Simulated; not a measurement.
The structure below was handed to an optimiser as a first guess. [ethanol]+ (intended: bonds 1 C–C, 5 C–H, 1 C–O, 1 H–O), positions of C2 and O3 exchanged.

```xyz
9

C     -0.8693     0.2268     0.2046
C      1.5555     0.3585    -0.0785
O      0.3909    -0.3548    -0.4272
H     -1.7419    -0.3246    -0.1335
H     -0.9801     1.2707    -0.0767
H     -0.8165     0.1621     1.2906
H      0.4936    -1.4138    -0.1456
H      0.3339    -0.2917    -1.5161
H      1.6338     0.3667     0.8823
```
Charge +1, spin multiplicity 2.

Question: Where does a relaxation with r2SCAN0/def2-TZVP, unrestricted as run take it?

Answer: After 28 energy evaluations the energy has fallen by 84.0 kcal/mol and it ends as a unit of CH5O + CH held by a long C2···H8 bond of 1.53 Å (total charge +1). Against the start: No longer counted as bonds: C2–O3 (1.41 → 2.62 Å). The end point (C1): minimum.

Final geometry:
```xyz
9

C     -1.2920     0.0242     0.1704
C      2.1614     0.6421    -0.1647
O     -0.0451    -0.7386     0.1199
H     -1.5524     0.3649    -0.8243
H     -1.1023     0.8526     0.8392
H     -2.0472    -0.6303     0.5844
H     -0.1042    -1.5273    -0.4305
H      0.8652    -0.1621    -0.0483
H      3.1164     1.1744    -0.2460
```

Another start of this set ends 81.4 kcal/mol lower at this level (the intended structure, bonds 1 C–C, 5 C–H, 1 C–O, 1 H–O; C1). At the end point <S²> = 0.76. Which piece holds the charge and spin is not read from the run. Bonds are judged by distance (1.2 times the sum of covalent radii, 1.32 for bridging hydrogen, 1.5 where pieces are held stiffly; atoms across a flat four-ring of two O, N, S or halogen bridges, and doubly bridged s-block atoms, are not joined).

The first relaxation and Hessian took about 17 core-minutes (a rough figure).
